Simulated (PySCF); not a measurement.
Gas-phase reaction: 4 CHClF₂ = 2 F + 2 CHF₃ + CCl₂ + CH₂Cl₂

Method: PySCF energies plus ideal-gas RRHO corrections (1 bar). The comparison is the NASA 1993 polynomial table, which mixes measured and estimated data. † marks an energy on the PBE0/def2-TZVP geometry and frequencies; other levels use their own. Open shells (unrestricted): F (multiplicity 2, electronic degeneracy 6); the rest are closed-shell singlets. Spin-orbit splitting is ignored; it lowers the true energy and changes the entropy of F. B3LYP is the form with VWN-RPA correlation. The harmonic model lacks anharmonicity and excited electronic states, which grow with temperature; levels with a mode under 35 cm⁻¹ are left out. The table's entry may be an old estimate for CHClF₂, CHF₃, CCl₂ (not checked at source).

```csv
level,"ΔH°(298 K), kJ",minus table,"ΔG°(1000 K), kJ"
table,850.0,-,594.7
B3LYP/def2-TZVP†,823.4,-26.6,568.4
HF/def2-TZVP†,559.6,-290.4,304.6
PBE/def2-TZVP†,882.8,32.8,627.8
PBE0/def2-TZVP,844.2,-5.8,589.1
LDA/def2-TZVP†,1072.7,222.7,817.7
```
